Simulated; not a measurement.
We consider 1T (CdI2-type) PdTe2, described by r²SCAN-D4 (PAW).

Excerpt of the program's output:

```
Crystal: 3 atoms, lattice volume = 73.697 Å³
Basis set: ecut = 560 eV, 2209 PW (Γ), exchange–correlation on 96×96×120 points (27 copies of the dense FFT grid, shifted against one another)
Bands: 30, of which v1, the nominal top of the filled ones, is band 25 counted from 1 (24 counted from 0)
Symmetry: 12 space group operations
Space group: P-3m1 (ITA 164), of the structure as read, at distance tolerance 4.2e-5 Å
k-points: 394 of 3888
Functional: x = r2scan, c = r2scan; τ floored in thin density (d = 2e-4 eV/Å³)
SCF iter   1: F=—  HF=-20976.904236 eV  |F-HF|=—  |Δ(HF+E_count)|=         —  Δρ=6.48e-3  dr2=9.82e-3  dr2_τ=1.92e-2
SCF iter   2: F=—  HF=-20976.938136 eV  |F-HF|=—  |Δ(HF+E_count)|=   3.39e-2  Δρ=1.51e-3  dr2=1.48e-3  dr2_τ=1.36e-4
  ...
SCF iter   7: F=—  HF=-20976.938156 eV  |F-HF|=—  |Δ(HF+E_count)|=   1.36e-8  Δρ=3.65e-6  dr2=8.90e-9  dr2_τ=6.07e-10
SCF iter   8: F=-20976.938156 eV  HF=-20976.938156 eV  |F-HF|=2.51e-10  |Δ(HF+E_count)|=   2.28e-9  Δρ=5.42e-7  dr2=1.13e-10  dr2_τ=1.08e-11
SCF 1 converged in 8 iterations: F = -20976.938156 eV  dr2 = 1.13e-10
SCF converged after 8 iterations
Free energy (F): -20976.938156 eV
Internal energy: -20976.927105 eV  (E = F + TS)
E sigma→0 (E₀):  -20976.932631 eV
Fermi energy:    12.590847 eV
--- Forces (eV/Å), atoms counted from 1 ---
  atom   1  Te    -0.00000000     0.00000000     0.00019146
  atom   2  Te     0.00000000    -0.00000000    -0.00019146
  atom   3  Pd     0.00000000     0.00000000     0.00000000
--- Stress (GPa, compression-positive) ---
        0.009040      -0.000000      -0.000000
       -0.000000       0.009040      -0.000000
       -0.000000       0.000000       0.011789
  P = ⅓ Tr σ = 0.0100 GPa (0.100 kbar)
```

### Question
Write an input file that could have produced this run (the log leaves some choices open).

### Answer
Several could match; the one computed here: 
Input:
```yaml
crystal:
  lattice:
    - [4.0551654373, 0.0, 0.0]
    - [-2.0275827187, 3.5118762853, 0.0]
    - [0.0, 0.0, 5.1748782609]
  atoms:
    - { symbol: Te, position: [0.3333333333, 0.6666666667, 0.2649793146] }
    - { symbol: Te, position: [0.6666666667, 0.3333333333, 0.7350206854] }
    - { symbol: Pd, position: [0.0, 0.0, 0.0] }
basis:
  ecutwfc: 560
  ecutrho_ratio: 4
  xc_grid: 3
kpoints:
  mp_grid: { grid: [18, 18, 12] }
hamiltonian:
  xc: r2scan
  dispersion: d4
  pseudopotentials: { kind: paw }
scf:
  occupations: { method: fermi_dirac, width: 0.05 }
  convergence: { dr2_threshold: 0.0000000003 }
output:
  forces: true
  stress: true
  eigenvalues: true
```

The PAW data were made under PBE.
